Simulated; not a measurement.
A made-up structure of CHOS₂ (charge +1), closed shell:

```
5
angstrom
S -0.7517 1.2520 -0.1124
C -0.1431 -0.2603 0.1558
O 0.9350 -0.8981 -0.0944
S -0.3998 -1.7786 0.8088
H 1.7751 -1.3649 -0.2257
```

It is relaxed with PBE-D4/def2-SVP and then PBE0-D4/def2-TZVP. Atoms count as bonded within 1.22 times the sum of their covalent radii (H–H: 0.88 Å). The end point is not checked to be a true minimum.

(1) Does its bonding change? (A judgement: the text doesn't fix the answer.)

## Answers

(1) By the calculation: Yes. Formed: none; broken: C2–O3.

Where it ends: The first stage lowers the energy by 3.04 eV in 16 steps. It ends as CHOS₂ ([OH][S][C][S]), total charge +1:
```xyz
5
angstrom
S -1.0657 1.4754 0.0321
C -0.5535 0.0895 0.3017
O 1.1293 -1.6348 -0.4294
S -0.0818 -1.4507 0.6112
H 1.9874 -1.5295 0.0165
```

Labels in which every atom is bracketed show which atoms are joined, not bond orders.

For scale, one of the runs: PBE0-D4/def2-TZVP relaxation, 142 basis functions, launched by `dft run in.yaml --threads 2 --pin off --events-out ev --progress --plain --max-ram 4352MiB`. Hardware: 2 CPU threads of an Arm Neoverse V1, shared host. Wall time about 25 s.
